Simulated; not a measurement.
# FO (charge -1): ladder of methods at one geometry, by script

How do the methods compare on FO (charge -1), in result and in cost? Aim: a ladder of methods at one geometry, for FO (charge -1), run from a script.

Computed with an electronic-structure code through its Python package. The levels of theory stand in the script.

### 1 The structure

Bond lengths: O1–F2 1.315 Å.

No structure file is read: the coordinates are typed or built in the script.

### 2 Script

methods_fo.py reads:

```python
"""One geometry of FO(-), method by method."""

from pathlib import Path
import argparse
import warnings

import dft as az
import numpy as np

parser = argparse.ArgumentParser(description="One geometry of FO(-), method by method.")
parser.add_argument("--basis", required=True, help="Gaussian basis set")
parser.add_argument("--charge", type=int, default=-1, help="electrons removed")
args = parser.parse_args()

warnings.simplefilter("ignore", az.DeckWarning)

system = (
    az.Crystal.molecule()
    .atom("O", (0.0, 0.0, 0.0))
    .atom("F", (0.0, 0.0, 1.315))
)

base = (
    system.calculation()
    .basis(gaussian=args.basis)
    .charge(args.charge)
    .accuracy("high")
    .scf(lower_state_search="off")
)

print("functional    E (Ha)        dipole (D)   HOMO (eV)  LUMO (eV)")
for name in ["lc_wpbe", "r2scan0", "hse06", "pbe0"]:
    report = base.functional(name).forces().orbitals().run(threads=1, runs_dir="runs").report
    lines = Path(report["orbitals_path"]).read_text().splitlines()
    field_of = lambda key: [line.split("=")[1].strip() for line in lines if line.startswith(key)]
    orbitals = [(27.211386 * float(e), s, float(n)) for e, s, n in zip(field_of("Ene="), field_of("Spin="), field_of("Occup="))]
    homo = max(e for e, _, n in orbitals if n > 0.5)
    lumo = min(e for e, _, n in orbitals if n < 0.5)
    dipole = 4.803205 * np.linalg.norm(report["charge_distribution"]["dipole_moment_e_ang"])
    print(f"{name:10s} {report['free_energy_ev'] / 27.211386246:14.6f} {dipole:9.3f} {homo:11.3f} {lumo:10.3f}")
```

### 3 What the engine is handed

The engine receives this input (first run):

```yaml
crystal:
  periodic: [false, false, false]
  atoms:
    - { symbol: O, position_ang: [0.0, 0.0, 0.0] }
    - { symbol: F, position_ang: [0.0, 0.0, 1.315] }
accuracy: high
basis:
  gaussian:
    orbitals: def2-SVP
hamiltonian:
  xc: lc_wpbe
total_charge: -1.0
scf:
  lower_state_search: "off"
output:
  orbitals: {}
  forces: true
```

### 4 Launch

Command:

```
$ python methods_fo.py --basis def2-SVP
```

The log of the run:

```text
functional    E (Ha)        dipole (D)   HOMO (eV)  LUMO (eV)
lc_wpbe       -174.657112     1.806       0.613     16.136
r2scan0       -174.645177     1.730       3.125     13.553
hse06         -174.570862     1.776       3.967     12.976
pbe0          -174.577751     1.775       3.551     13.383
```

Run time: 3.6 s. Hardware: 1 thread of Arm Neoverse V1, shared host; peak memory 0.16 GiB.

### 5 Inputs of later runs

The engine's inputs for the other runs:

Run 2, against run 1:

```diff
@@ -11 +11 @@
-  xc: lc_wpbe
+  xc: r2scan0
```

Run 3, against run 1:

```diff
@@ -11 +11 @@
-  xc: lc_wpbe
+  xc: hse06
```

Run 4, against run 1:

```diff
@@ -11 +11 @@
-  xc: lc_wpbe
+  xc: pbe0
```

### 6 The engine's runs

One row for each of the 4 runs:

```csv
run,functional,energy (eV),SCF cycles,CPU time (s)
1,lc_wpbe,-4752.6621,18,0.7
2,r2scan0,-4752.3374,17,1.2
3,hse06,-4750.3151,17,0.64
4,pbe0,-4750.5026,17,0.5
```

Totals hang on method, basis and potentials, so only like runs compare.

The fields below are those of run 1.

### 7 Pictures from the orbitals

Orbitals, density, ELF and potential are computed afterwards from the orbital file.

Frontier orbitals at LC-ωPBE/def2-SVP, with the share of their density that lies nearest to each atom:

```csv
orbital,energy (eV),lies on
HOMO-1,0.61,O1 82 %; F2 18 %
HOMO,0.61,O1 82 %; F2 18 %
LUMO,16.14,O1 63 %; F2 37 %
```

ELF in a plane through or near 2 of the atoms.

Values, 10 rows by 14 columns:
```
0.00 0.00 0.00 0.00 0.00 0.00 0.00 0.00 0.00 0.00 0.00 0.00 0.00 0.00
0.00 0.00 0.00 0.00 0.01 0.04 0.01 0.00 0.00 0.00 0.00 0.00 0.00 0.00
0.00 0.00 0.00 0.05 0.28 0.45 0.12 0.01 0.05 0.10 0.02 0.00 0.00 0.00
0.00 0.00 0.02 0.25 0.67 0.85 0.44 0.14 0.57 0.63 0.24 0.02 0.00 0.00
0.00 0.00 0.03 0.22 0.70 0.82 0.63 0.57 0.78 0.85 0.42 0.09 0.00 0.00
0.00 0.00 0.02 0.19 0.60 0.37 0.37 0.70 0.19 0.73 0.44 0.10 0.00 0.00
0.00 0.00 0.03 0.26 0.73 0.91 0.63 0.34 0.81 0.81 0.36 0.06 0.00 0.00
0.00 0.00 0.01 0.16 0.54 0.71 0.25 0.04 0.24 0.36 0.10 0.00 0.00 0.00
0.00 0.00 0.00 0.02 0.15 0.29 0.07 0.00 0.01 0.03 0.00 0.00 0.00 0.00
0.00 0.00 0.00 0.00 0.00 0.00 0.00 0.00 0.00 0.00 0.00 0.00 0.00 0.00
```
The map spans 6.5 Å across and 5.2 Å up, centred on the molecule. Atoms in the plane (x, y in Å): O1 (-0.7, 0.0), F2 (0.7, 0.0).

On the surface of density 0.002 e/bohr³ the electrostatic potential runs from -8.17 V near O1 to -6.04 V near F2.

### 8 What came out

| quantity | value |
| --- | --- |
| runs compared | 4 |
| HOMO-LUMO gap of the mean field (LC-ωPBE/def2-SVP) | 15.52 eV |

All 4 runs converged (17 to 18 cycles). What to keep in mind:
- The geometry is a force-field or estimated start, not a minimum of this method, and the basis set is short of its limit. A lower total doesn't mark the better method: functionals have no common bound, and MP2 and coupled cluster aren't variational.
- An ion's dipole depends on the origin; the program takes it about the centre of nuclear charge.
- Levels such as HOMO and LUMO are orbital energies: with these approximate functionals they aren't the ionisation energy and electron affinity, and their gap isn't the fundamental gap.
- hse06 follows the composition of plane-wave codes, whose totals differ by tens of mHa, up to about 0.1 Ha, from the form usual in Gaussian-basis programs (wpbeh).
- The spin state was assumed, and another may lie lower.
- Anions want diffuse functions, which this basis lacks. The dipole of an ion depends on the origin.
